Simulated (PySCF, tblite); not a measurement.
Isomers of C5H8N (doublet state). Computed values, GFN2-xTB/tblite, gas phase, harmonic and unscaled. Against measured fundamentals such values can be off by several per cent, at times by over 20. One conformer each. Open shells enter through the occupations alone, without spin polarisation, and single modes of such species can be off by tens of per cent.

Electronic energies: B3LYP/pcH-1 single points on the GFN2-xTB geometries (PySCF, gas phase).

| SMILES | electronic energy, lowest = 0 (kcal/mol) |
| --- | --- |
| [CH2][C@@H](N)C#CC | 46.7 |
| C#C[CH]CCN | 36.7 |
| [CH2]C#C[C@H](C)N | 33.3 |
| C[CH][C@H](C)C#N | 8.2 |
| [H]/N=C1/[CH]CCC1 | 0.0 |
| CC#C[C@H](C)[NH] | 44.2 |
| C=NC[C]1CC1 | 51.1 |
| CCN1C=[C]C1 | 66.4 |
| [CH2][C@H](C#N)CC | 12.8 |

Q: How do GFN2-xTB zero-point energies change the relative energies?

A: 
```json
{"SMILES": "[H]/N=C1/[CH]CCC1", "ZPE (kcal/mol)": "73.9", "of it from modes above 1550 cm⁻¹": "34.7", "electronic (kcal/mol)": "0.0", "with ZPE, lowest = 0 (kcal/mol)": "0.0", "lowest mode (cm⁻¹)": "129", "rings": "1"}
{"SMILES": "C[CH][C@H](C)C#N", "ZPE (kcal/mol)": "71.5", "of it from modes above 1550 cm⁻¹": "37.7", "electronic (kcal/mol)": "8.2", "with ZPE, lowest = 0 (kcal/mol)": "5.8", "lowest mode (cm⁻¹)": "60", "rings": "0"}
{"SMILES": "[CH2][C@H](C#N)CC", "ZPE (kcal/mol)": "71.6", "of it from modes above 1550 cm⁻¹": "38.1", "electronic (kcal/mol)": "12.8", "with ZPE, lowest = 0 (kcal/mol)": "10.6", "lowest mode (cm⁻¹)": "87", "rings": "0"}
{"SMILES": "[CH2]C#C[C@H](C)N", "ZPE (kcal/mol)": "70.9", "of it from modes above 1550 cm⁻¹": "41.1", "electronic (kcal/mol)": "33.3", "with ZPE, lowest = 0 (kcal/mol)": "30.3", "lowest mode (cm⁻¹)": "78", "rings": "0"}
{"SMILES": "C#C[CH]CCN", "ZPE (kcal/mol)": "71.4", "of it from modes above 1550 cm⁻¹": "41.1", "electronic (kcal/mol)": "36.7", "with ZPE, lowest = 0 (kcal/mol)": "34.2", "lowest mode (cm⁻¹)": "16i", "rings": "0"}
{"SMILES": "CC#C[C@H](C)[NH]", "ZPE (kcal/mol)": "70.6", "of it from modes above 1550 cm⁻¹": "38.0", "electronic (kcal/mol)": "44.2", "with ZPE, lowest = 0 (kcal/mol)": "40.9", "lowest mode (cm⁻¹)": "14", "rings": "0"}
{"SMILES": "[CH2][C@@H](N)C#CC", "ZPE (kcal/mol)": "70.3", "of it from modes above 1550 cm⁻¹": "39.2", "electronic (kcal/mol)": "46.7", "with ZPE, lowest = 0 (kcal/mol)": "43.1", "lowest mode (cm⁻¹)": "22", "rings": "0"}
{"SMILES": "C=NC[C]1CC1", "ZPE (kcal/mol)": "71.6", "of it from modes above 1550 cm⁻¹": "36.5", "electronic (kcal/mol)": "51.1", "with ZPE, lowest = 0 (kcal/mol)": "48.8", "lowest mode (cm⁻¹)": "64", "rings": "1"}
{"SMILES": "CCN1C=[C]C1", "ZPE (kcal/mol)": "73.1", "of it from modes above 1550 cm⁻¹": "36.7", "electronic (kcal/mol)": "66.4", "with ZPE, lowest = 0 (kcal/mol)": "65.6", "lowest mode (cm⁻¹)": "94", "rings": "1"}
```

The zero-point energies span 3.6 kcal/mol, from `[CH2][C@@H](N)C#CC` to `[H]/N=C1/[CH]CCC1`. Slightly imaginary modes are left out of the zero-point energy: `C#C[CH]CCN` 16.4i cm⁻¹. The order is unchanged.

Q: And how do the electronic energies of GFN2-xTB itself compare?

A: `[H]/N=C1/[CH]CCC1` 0.0; `C[CH][C@H](C)C#N` 26.0; `[CH2][C@H](C#N)CC` 31.8; `[CH2]C#C[C@H](C)N` 43.9; `C#C[CH]CCN` 47.0; `CC#C[C@H](C)[NH]` 52.3; `[CH2][C@@H](N)C#CC` 58.2; `C=NC[C]1CC1` 48.7; `CCN1C=[C]C1` 53.1 kcal/mol, lowest = 0. Against the energies above, taken from the same isomer `[H]/N=C1/[CH]CCC1`, the largest difference is 19.0 kcal/mol.

Q: What do entropy and thermal enthalpy add at 298.15 K and 1 bar (rigid rotor, harmonic oscillator, one conformer each)?

A: 
```csv
SMILES,point group,symmetry number,S (cal/(mol K)),H − H(0) (kcal/mol),ZPE + H − H(0) − TS (kcal/mol)
[H]/N=C1/[CH]CCC1,C1,1,76.3,4.17,55.3
C[CH][C@H](C)C#N,C1,1,88.0,5.58,50.9
[CH2][C@H](C#N)CC,C1,1,85.6,5.44,51.5
[CH2]C#C[C@H](C)N,C1,1,88.5,5.79,50.3
C=NC[C]1CC1,C1,1,83.0,4.88,51.7
CCN1C=[C]C1,C1,1,79.7,4.62,54.0
```

S holds R ln(2S + 1) for the spin.

Not tabulated: `C#C[CH]CCN` (lowest mode only 16i cm⁻¹); `CC#C[C@H](C)[NH]` (lowest mode only 14 cm⁻¹); `[CH2][C@@H](N)C#CC` (lowest mode only 22 cm⁻¹).

Wall-clock times with 14 atoms in the input: PySCF (9 runs), 31 to 55 s each. They ran on one thread of various Arm Neoverse processors. The times give a sense of scale. The hosts were shared with other jobs, which can slow a run.
